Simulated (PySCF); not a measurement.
# MP2/3-21G run of C2H4Cl2 (1,2-dichloroethane)

Aim: the vertical ionisation energy of C2H4Cl2 (1,2-dichloroethane) at MP2/3-21G, from 2 runs. The job is set up through a Python script.

The calculation is run with PySCF 2.14.0.

## (1) The structure to begin with

C2H4Cl2 has 8 atoms, charge 0, and is taken as a singlet. SMILES: `ClCCCl`. The coordinates come from a PBE0-D4/def2-TZVP relaxation. This is one conformer, not always the lowest.

Bond lengths: Cl1–C2 1.776 Å, C2–C3 1.504 Å, C3–Cl4 1.776 Å, C2–H5 1.091 Å, C2–H6 1.089 Å, C3–H7 1.091 Å, C3–H8 1.089 Å. Some angles: Cl1–C2–C3 112.5°, C2–C3–Cl4 112.5°, Cl1–C2–H5 107.0°, Cl1–C2–H6 107.4°, C3–C2–H5 109.3°, C3–C2–H6 111.2°, C2–C3–H7 109.3°, C2–C3–H8 111.2°, Cl4–C3–H7 107.0°, Cl4–C3–H8 107.4°.

## (2) A single-point energy at MP2/3-21G

Input file input.py:

```python
from pyscf import gto, mp

mol = gto.M(
    atom='''
Cl  -2.043530   0.146710  -0.469250
C   -0.462920   0.562090   0.226000
C    0.627600  -0.371560  -0.222240
Cl   0.432340  -2.010930   0.432390
H   -0.226170   1.575680  -0.101920
H   -0.570340   0.551100   1.309740
H    1.589520   0.001780   0.133100
H    0.653500  -0.454880  -1.307840
''',
    verbose=3,
    max_memory=1860,
    basis='3-21g',
)

hf = mol.RHF()
hf.conv_tol = 1e-10
hf.kernel()
if not hf.converged:
    hf = hf.newton().run(hf.mo_coeff, hf.mo_occ)

pt = mp.MP2(hf, frozen=12).run()
e_tot = pt.e_tot
print(f'total energy: {e_tot:.8f} hartree')
```

The run is started by

```
$ OMP_NUM_THREADS=1 python input.py
```

Log:

```text
converged SCF energy = -992.215959059753
E(RMP2) = -992.489025942237  E_corr = -0.273066882483577
E(SCS-RMP2) = -992.491503525884  E_corr = -0.27554446613069
total energy: -992.48902594 hartree
```

Wall time 1.1 s (1 thread of Arm Neoverse V1, shared host); peak memory 0.13 GiB.

## (3) The doublet cation

Input file job.py:

```python
from pyscf import gto, mp

mol = gto.M(
    atom='''
Cl  -2.043530   0.146710  -0.469250
C   -0.462920   0.562090   0.226000
C    0.627600  -0.371560  -0.222240
Cl   0.432340  -2.010930   0.432390
H   -0.226170   1.575680  -0.101920
H   -0.570340   0.551100   1.309740
H    1.589520   0.001780   0.133100
H    0.653500  -0.454880  -1.307840
''',
    spin=1,
    verbose=3,
    basis='3-21g',
    charge=1,
    max_memory=1860,
)

mf = mol.UHF()
mf.conv_tol = 1e-10
mf.kernel()
if not mf.converged:
    mf = mf.newton().run(mf.mo_coeff, mf.mo_occ)

pt = mp.MP2(mf, frozen=12).run()
etot = pt.e_tot
print('E = %.10f Eh' % etot)
```

The run is started by

```
$ OMP_NUM_THREADS=1 python job.py
```

Log:

```text
converged SCF energy = -991.799090636333  <S^2> = 0.75940711  2S+1 = 2.0093851
E(UMP2) = -992.089978886294  E_corr = -0.290888249961375
E(SCS-UMP2) = -992.087239907375  E_corr = -0.28814927104141
E = -992.0899788863 Eh
```

Run time: 1.4 s. Hardware: 1 thread of Arm Neoverse V1, shared host; peak memory 0.13 GiB.

## (4) Outcome

At MP2/3-21G, 12 core orbitals frozen:

```
                                                                  quantity          value
                                             singlet C2H4Cl2: total energy  -992.48903 Eh
                     singlet C2H4Cl2: dipole moment (Hartree–Fock density)         3.54 D
                      singlet C2H4Cl2: HOMO energy (Hartree–Fock orbitals)      -11.94 eV
                      singlet C2H4Cl2: LUMO energy (Hartree–Fock orbitals)        4.91 eV
                    singlet C2H4Cl2: HOMO–LUMO gap (Hartree–Fock orbitals)       16.85 eV
             singlet C2H4Cl2: correlation energy (12 core orbitals frozen)     -273.1 mEh
                                              doublet cation: total energy  -992.08998 Eh
doublet cation: HOMO energy (Hartree–Fock orbitals) (highest over α and β)      -15.64 eV
 doublet cation: LUMO energy (Hartree–Fock orbitals) (lowest over α and β)      -10.69 eV
              doublet cation: correlation energy (12 core orbitals frozen)     -290.9 mEh
                         doublet cation: ⟨S²⟩ of the reference determinant          0.759
                        vertical ionisation energy (to the doublet cation)      10.859 eV
```

Removing an electron at fixed nuclei costs 10.86 eV (250 kcal/mol).
